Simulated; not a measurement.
# AlH3 (triplet): trial inputs and their diagnosis at scale of all distances = 1.000

2 inputs are run for AlH3 (triplet) as typed; the log has to tell whether the result can be used and what must change.

Program: an electronic-structure code, Gaussian basis. Level of theory: the settings change from run to run. These are calculated values, not measurements.

19 further runs of the same task are left out: 14 that didn't finish, 5 set aside as unsound or not needed.

## Step 1: The geometry

The geometry derives from a PBE0/def2-TZVP stationary point (not a proven minimum). All distances are scaled together.

4 atoms, charge 0, spin multiplicity 3.

Atoms are counted from 1 here; the program's logs count them from 0.

Bond lengths: Al1–H2 1.590 Å, Al1–H3 1.843 Å, Al1–H4 1.843 Å, H3–H4 0.841 Å. Angles: H2–Al1–H3 101.8°, H2–Al1–H4 101.8°, H3–Al1–H4 26.4°, Al1–H3–H4 76.8°, Al1–H4–H3 76.8°.

## Step 2: Attempt 1

The input, in.yaml:

```yaml
crystal:
  periodic: [false, false, false]
  atoms:
    - {symbol: Al, position_ang: [0.000000, 0.074413, -0.095633]}
    - {symbol: H, position_ang: [0.000000, -1.372409, -0.753982]}
    - {symbol: H, position_ang: [0.420650, -0.309773, 1.656991]}
    - {symbol: H, position_ang: [-0.420650, -0.309773, 1.656991]}
basis:
  gaussian: {orbitals: cc-pVDZ}
magnetization: {spin_polarized: false, initial_magnetization: 3}
correlation: {method: ccsdt_q_b, electrons: valence}
```

Launch:

```bash
$ dft run in.yaml --threads 1 --pin off --events-out ev --progress --plain --max-ram 2393MiB
```

What it wrote:

```text
Error: a molecule whose nuclei and cores have a total charge of 16 cannot have a net charge of 0 together with 3 unpaired electrons
```

It took 0.03 s on 1 thread of Arm Neoverse V1, shared host.

Diagnosis: The run was refused. The number of unpaired electrons doesn't fit the electron count. Cure: make charge and initial_magnetization agree.

## Step 3: Attempt 2

The input, in.yaml:

```yaml
crystal:
  periodic: [false, false, false]
  atoms:
    - {symbol: Al, position_ang: [0.000000, 0.074413, -0.095633]}
    - {symbol: H, position_ang: [0.000000, -1.372409, -0.753982]}
    - {symbol: H, position_ang: [0.420650, -0.309773, 1.656991]}
    - {symbol: H, position_ang: [-0.420650, -0.309773, 1.656991]}
basis:
  gaussian: {orbitals: def2-mTZVP}
magnetization: {spin_polarized: false, initial_magnetization: 2}
hamiltonian: {xc: pbe0}
correlation: {active_space: {window: {electrons: 4, orbitals: 4}}}
```

Launched as before.

What it wrote:

```text
Error: invalid value for `correlation.active_space`: it starts from restricted Hartree–Fock orbitals; set hamiltonian.xc: hf without magnetization.spin_polarized
```

Run time: 0.03 s. Hardware: 1 thread of Arm Neoverse V1, shared host.

Diagnosis: The run was refused. An active space is asked on a functional's orbitals. Fix: start from Hartree-Fock.

## Step 4: How the runs ended

| attempt | level | ended | cause | time |
| --- | --- | --- | --- | --- |
| 1 | CCSDT(Q)/B on ROHF/cc-pVDZ | refused | the number of unpaired electrons doesn't fit the electron count | 0.03 s |
| 2 | CASSCF(4,4)/def2-mTZVP | refused | an active space is asked on a functional's orbitals | 0.03 s |

2 refused.
